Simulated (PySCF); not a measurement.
Spectrum to structure. Computed with PySCF, TDDFT PBE0/def2-SVPD, vertical, gas phase, core orbitals frozen in the response. Geometries: PBE0-D3(BJ)/def2-SVP, one conformer each.

```json
{"state": "S1", "λ (nm)": "180.6", "f": "0.136"}
{"state": "S2", "λ (nm)": "166.5", "f": "0.023"}
{"state": "S3", "λ (nm)": "162.8", "f": "0.011"}
{"state": "S4", "λ (nm)": "162.5", "f": "0.0091"}
{"state": "S5", "λ (nm)": "158.9", "f": "0.0025"}
{"state": "S6", "λ (nm)": "153.6", "f": "0.045"}
{"state": "S7", "λ (nm)": "144.6", "f": "0.025"}
{"state": "S8", "λ (nm)": "138.0", "f": "0.0014"}
{"state": "S9", "λ (nm)": "134.9", "f": "0.0094"}
{"state": "S10", "λ (nm)": "133.3", "f": "0.016"}
```

Orbital energies (eV): HOMO-3 -11.16, HOMO-2 -9.66, HOMO-1 -9.56, HOMO -7.70, LUMO -0.23, LUMO+1 0.98, LUMO+2 1.18.

**Question.** Which candidate is it? All have the formula C4H4F2.
A. `FC1=CC[C@H]1F`
B. `FCC#CCF`
C. `C#CC(C)(F)F`
D. `FC1=C(F)CC1`

**Answer.** A. Its S1, at 6.86 eV, is the highest among the candidates; the nearest of the others has S1 at 6.48 eV. S1 is HOMO→LUMO (90%). Löwdin shares by element: HOMO carbon 72% or more, fluorine 13% or more (atoms not listed hold the other 16%); LUMO carbon 70% or more, hydrogen 7% or more (atoms not listed hold the other 23%). At the same level the other candidates give, for their lowest levels:
- `FCC#CCF`: 206 nm (f 0.000); 193 nm (f 0.001); 185 nm (f 0.001); 163 nm (f 0.010); 159 nm (f 0.077); T1 5.04 eV; HOMO -8.22, LUMO -0.25 eV
- `FC1=C(F)CC1`: 193 nm (f 0.004); 177 nm (f 0.029); 173 nm (f 0.000); 163 nm (f 0.230); 152 nm (f 0.056); T1 4.58 eV; HOMO -7.10, LUMO 0.69 eV
- `C#CC(C)(F)F`: 191 nm (f 0.000); 182 nm (f 0.000); 181 nm (f 0.001); 150 nm (f 0.064); 149 nm (f 0.049); T1 5.16 eV; HOMO -8.73, LUMO 0.02 eV
Triplets come from the Tamm–Dancoff approximation.

Timing: 4 timed runs behind this (TDDFT PBE0/def2-SVPD; inputs of 10 atoms) took 78 s to 1.7 min of wall time each, on one thread of Arm Neoverse N1 or Intel Xeon at 2.5 GHz. The hosts were shared with other jobs, which can slow a run.
